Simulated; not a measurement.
Species: chlorine atom, Cl, charge 0, multiplicity 2.

Quantity: ionisation energy (to the triplet state of charge +1; each state is the SCF solution reached for its spin), in eV. Valence correlation only, unless marked. Open shells are spin-unrestricted. No spin-orbit coupling. Non-relativistic. CBS(X,Y): correlation extrapolated as X^-3; Hartree-Fock from the larger set.

```csv
level,program,ionisation energy (eV)
HF/aug-cc-pV(T+d)Z,unnamed code,11.77
MP2/aug-cc-pV(D+d)Z,unnamed code,12.61
MP2/def2-TZVPPD,unnamed code,12.73
MP2/aug-cc-pVQZ,unnamed code,12.87
```

Question: Estimate the value at CCSD(T)/CBS(aug-cc-pV(T+d)Z,aug-cc-pV(Q+d)Z) as computed with an electronic-structure code.

Answer: 12.99 eV, so MP2/aug-cc-pVQZ differs from it by -0.12 eV.
